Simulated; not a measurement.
`C=C(C)F` and `C/C(F)=C\O` differ in one atom or group.

PBE0-D4/def2-TZVP geometries, multiplicity 1. Each molecule was computed in one conformer, which needn't be the lowest.

| property | `C=C(C)F` |
| --- | --- |
| size of the dipole moment (ωB97M-V/def2-TZVPP) / D | 1.55 |
| HOMO–LUMO gap (PBE0/def2-TZVPP) / eV | 7.84 |
| LUMO energy (PBE/def2-TZVPP) / eV | -0.52 |
| HOMO–LUMO gap (ωB97M-V/def2-TZVPP) / eV | 12.24 |
| size of the dipole moment (PBE/def2-TZVPP) / D | 1.45 |
| LUMO energy (B3LYP/def2-TZVPP) / eV | 0.23 |

(1) Give the same properties after the change, and the shifts. (Best estimate.)

Results:

(1) The program gave:
```tsv
property	`C/C(F)=C\O`	shift
size of the dipole moment (ωB97M-V/def2-TZVPP) / D	2.16	0.61
HOMO–LUMO gap (PBE0/def2-TZVPP) / eV	7.02	-0.82
LUMO energy (PBE/def2-TZVPP) / eV	-0.23	0.29
HOMO–LUMO gap (ωB97M-V/def2-TZVPP) / eV	10.79	-1.45
size of the dipole moment (PBE/def2-TZVPP) / D	2.10	0.65
LUMO energy (B3LYP/def2-TZVPP) / eV	0.27	0.04
```

With PBE0 the HOMO rises by 0.96 eV and the LUMO rises by 0.14 eV, so the gap narrows by about 0.82 eV. PBE moves the HOMO by 1.02 eV and ωB97M-V by 0.98 eV. Dipoles are sizes alone; their direction can turn.

B3LYP here is the variant with VWN-RPA as its local correlation; programs differ in this.

Positive LUMOs are unbound, so they and the gaps depend on the basis.

Wall times of runs on species here (9 to 10 atoms): PBE0-D4/def2-TZVPP single point (2 runs), 1.4 to 1.5 s each; B97M-V/def2-TZVPP single point, 4.1 s; wB97M-V/def2-TZVPP single point (2 runs), 5.5 to 6 s each; PBE0-D4/def2-TZVP relaxation (2 runs), 11 to 12 s each; PBE0-D4/def2-TZVP vibrational analysis, 53 s. They ran on 4 threads of Arm Neoverse V1 or Arm Neoverse V2. The hosts were shared, and the program was a development build.
